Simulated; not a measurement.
trifluoromethane (CHF₃), SMILES FC(F)F.

Geometry optimised at B3LYP-D3(BJ)/def2-TZVP.

Two levels are set side by side: PBE/def2-SVPD and ωB97X-V/def2-SVPD. Energy differences of separate SCF runs at the same geometry; the states with an electron removed or added have multiplicity 2 and 2. Differences are taken from unrounded values.

```
quantity                           ωB97X-V
---------------------------------  -------
vertical ionisation energy (eV)      14.73
vertical singlet–triplet gap (eV)    11.06
```

### Question
What does PBE give, and how far is it from ωB97X-V? (An estimate is asked for; the answer gives what the named calculation found.)

### Answer

```json
[
 {"quantity": "vertical ionisation energy (eV)", "PBE": "13.85", "PBE minus ωB97X-V": "-0.88"},
 {"quantity": "vertical singlet–triplet gap (eV)", "PBE": "10.02", "PBE minus ωB97X-V": "-1.04"}
]
```
